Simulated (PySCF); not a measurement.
# wB97X-V/STO-6G run of SiHF (SMILES F[SiH])

Aim: the vertical ionisation energy of SiHF at wB97X-V/STO-6G, from 2 runs. Input form: a Python script.

Program for the calculation: PySCF 2.14.0.

9 further runs of the same task are left out: 9 set aside as unsound or not needed.

### 1 The structure to begin with

SiHF has 3 atoms, charge 0, and is taken as a singlet. As SMILES, `F[SiH]`. Geometry: relaxed at PBE0-D4/def2-TZVP.

Bond lengths: F1–Si2 1.612 Å, Si2–H3 1.541 Å. Angles: F1–Si2–H3 96.3°.

### 2 A single-point energy at wB97X-V/STO-6G

The input, input.xyz:

```xyz
3
FHSi
F     -1.090200     0.024400    -0.602300
Si     0.186800     0.629400     0.173800
H      0.892400    -0.718600     0.415300
```

The input, run.py:

```python
from pyscf import gto, dft

system = gto.M(
    atom='input.xyz',
    max_memory=1860,
    verbose=3,
    basis='sto-6g',
)

mf = dft.RKS(system)
mf.xc = 'wb97x-v'
mf.nlcgrids.level = 1
mf.grids.level = 5
mf.conv_tol = 1e-10
mf.kernel()
if not mf.converged:
    mf = mf.newton().run(mf.mo_coeff, mf.mo_occ)

e_final = mf.e_tot
print('E = %.10f Eh' % e_final)
```

The run is started by

```bash
OMP_NUM_THREADS=1 python run.py
```

The log of the run:

```text
converged SCF energy = -388.229208951261
E = -388.2292089513 Eh
```

Run time: 17 s. Hardware: 1 thread of Arm Neoverse N1, shared host; peak memory 0.17 GiB.

### 3 The doublet cation, same level

input.xyz is that of step 2.

The input, calc.py:

```python
from pyscf import gto, dft

mol = gto.M(
    atom='input.xyz',
    charge=1,
    spin=1,
    basis='sto-6g',
    max_memory=1860,
    verbose=4,
)

mf = dft.UKS(mol, xc='wb97x-v')
mf.conv_tol = 1e-10
mf.nlcgrids.level = 1
mf.grids.level = 5
mf.kernel()
if not mf.converged:
    mf = mf.newton().run(mf.mo_coeff, mf.mo_occ)

e_tot = mf.e_tot
print('Final energy', e_tot)
```

The run is started by

```bash
OMP_NUM_THREADS=1 python calc.py
```

The log of the run:

```text
PySCF version 2.14.0

[INPUT] num. atoms = 3
[INPUT] num. electrons = 23
[INPUT] charge = 1
[INPUT] spin (= nelec alpha-beta = 2S) = 1
[INPUT] symmetry False subgroup None
[INPUT] Mole.unit = angstrom
[INPUT] Symbol           X                Y                Z      unit          X                Y                Z       unit  Magmom
[INPUT]  1 F     -1.090200000000   0.024400000000  -0.602300000000 AA   -2.060179421001   0.046109317439  -1.138182044826 Bohr   0.0
[INPUT]  2 Si     0.186800000000   0.629400000000   0.173800000000 AA    0.353000840069   1.189393622801   0.328434400449 Bohr   0.0
[INPUT]  3 H      0.892400000000  -0.718600000000   0.415300000000 AA    1.686391593562  -1.357957193112   0.784803259532 Bohr   0.0

nuclear repulsion = 48.1945753717565
number of shells = 9
number of NR pGTOs = 90
number of NR cGTOs = 15
basis = sto-6g
ecp = {}

[... 45 lines left out ...]
WARN: HOMO -0.203462741904161 >= LUMO -0.203462741904162
[... 50 lines left out ...]
converged SCF energy = -387.98273671146  <S^2> = 0.75652193  2S+1 = 2.0065113
Final energy -387.9827367114598
```

Wall time 23 s (1 thread of Arm Neoverse N1, shared host); peak memory 0.18 GiB.

### 4 Summary of results

Level: wB97X-V/STO-6G.

| quantity | value |
| --- | --- |
| singlet SiHF: total energy | -388.22921 Eh |
| singlet SiHF: dipole moment | 0.27 D |
| singlet SiHF: HOMO energy | -5.47 eV |
| singlet SiHF: LUMO energy | 4.61 eV |
| singlet SiHF: HOMO–LUMO gap | 10.08 eV |
| doublet cation: total energy | -387.98274 Eh |
| doublet cation: HOMO energy (highest over α and β) | -16.36 eV |
| doublet cation: LUMO energy (lowest over α and β) | -7.89 eV |
| doublet cation: ⟨S²⟩ | 0.757 |
| vertical ionisation energy (to the doublet cation) | 6.707 eV |

The vertical ionisation energy comes to 6.71 eV (647 kJ/mol). −ε(HOMO) before ionisation, 5.47 eV, is 1.23 eV below this ionisation energy. In a minimal basis such a difference can be off by several eV, whatever the method. Mulliken charges (singlet SiHF) run from -0.24 on F1 to +0.46 on Si2. Mulliken charges (doublet cation) run from -0.06 on F1 to +1.02 on Si2; they depend strongly on the basis.
